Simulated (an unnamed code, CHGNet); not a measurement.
Lattice parameter a (Å) of 24 elemental metals, computed with the machine-learned potential CHGNet 0.3.0 (trained on PBE and PBE+U data) and with r²SCAN (unnamed code, plane waves, PAW). The set holds measured phases with no doubt noted on the run or the magnetic state but for the caveats below. 19 more of the class have both values but aren't in it, for one of these reasons: built or high-temperature cells, doubts on the run or the magnetic state, unlike cells, values of zero, layered or molecular crystals, cells that aren't cubic. Solids without a value at one level (not run, failed, or a magnetic order lost), or held back for tests, aren't counted.

All rows, in order of the shift (worked out from unrounded values):

```csv
solid,CHGNet 0.3.0,r²SCAN,shift (%)
fcc Ag,4.159,4.104,-1.33
fcc Al,4.044,3.992,-1.29
fcc Rh,3.847,3.800,-1.22
fcc Pd,3.953,3.908,-1.13
fcc Au,4.172,4.125,-1.13
fcc Cu,3.617,3.577,-1.11
fcc Pb,5.047,4.994,-1.06
fcc Pt,3.976,3.940,-0.90
fcc Ir,3.876,3.844,-0.83
bcc Nb,3.330,3.303,-0.81
fcc Ni,3.503,3.478,-0.73
bcc Ta,3.324,3.305,-0.58
bcc Mo,3.169,3.151,-0.56
bcc W,3.185,3.169,-0.52
bcc V,2.996,2.982,-0.46
bcc Na,4.210,4.223,+0.31
bcc Fe,2.847,2.866,+0.66
fcc Ca,5.527,5.568,+0.73
bcc Ba,5.032,5.070,+0.77
fcc Sr,6.032,6.101,+1.15
bcc Li,3.409,3.477,+2.00
bcc K,5.237,5.348,+2.13
bcc Cs,6.016,6.273,+4.27
bcc Rb,5.486,5.747,+4.76
```

The shift from CHGNet 0.3.0 to r²SCAN has a median of -0.57 %, and eight in ten lie between -1.20 % and +2.09 %; r²SCAN is the larger in 9 of 24.

The unnamed code's runs of these crystals have no spin polarisation, but for bcc Fe, fcc Ni. A magnetic state wasn't tried for fcc Pd, bcc V, fcc Pt, fcc Rh with meta-GGA or hybrid levels, which favour moments.

Density-functional runs with spin start from parallel moments for bcc Fe, parallel moments for fcc Ni.

Spin–orbit coupling is left out, also for the solids with elements from indium on (bcc Ta, fcc Pt, bcc Ba, bcc W, fcc Ir, bcc Cs, fcc Pb, fcc Au); its size isn't shown.

The unnamed code's density-functional and Hartree–Fock values are scalar-relativistic unless marked +SOC, with PAW data made under PBE.
